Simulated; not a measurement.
A run for the program: R-CCSD(T)/aug-cc-pVDZ on C2H4 (SMILES C=C) with ghost functions, monomers drawn apart or pushed together.

Input:
```yaml
crystal:
  periodic: [false, false, false]
  atoms:
    - {symbol: C, position_ang: [0.24395067, -0.63366760, 4.17701837]}
    - {symbol: C, position_ang: [-0.19296074, 0.61480875, 4.10667416]}
    - {symbol: H, position_ang: [0.42080836, -1.12292297, 5.12726839]}
    - {symbol: H, position_ang: [0.44297450, -1.21724202, 3.28653339]}
    - {symbol: H, position_ang: [-0.36907399, 1.10260265, 3.15595296]}
    - {symbol: H, position_ang: [-0.39210162, 1.19935378, 4.99678825]}
basis:
  gaussian:
    orbitals: aug-cc-pVDZ
    ghost_atoms:
      - {symbol: C, position_ang: [-0.02385313, 0.00879321, -0.10415846]}
      - {symbol: H, position_ang: [-0.36699033, 1.00581050, -0.37762438]}
      - {symbol: H, position_ang: [0.89607436, 0.08771223, 0.47345059]}
      - {symbol: H, position_ang: [-0.78793375, -0.48643654, 0.49342690]}
      - {symbol: H, position_ang: [0.16271522, -0.57005005, -1.00766269]}
magnetization: {spin_polarized: false}
correlation: {method: ccsd_t, electrons: outside_noble_gas}
scf: {lower_state_search: off}
```

What total energy does the run end on?

-78.3685 hartree (reference determinant -78.0438, T1 diagnostic 0.010).

How many basis functions does it have, and what does it roughly cost on one machine?

141 functions; roughly 14 core-seconds.
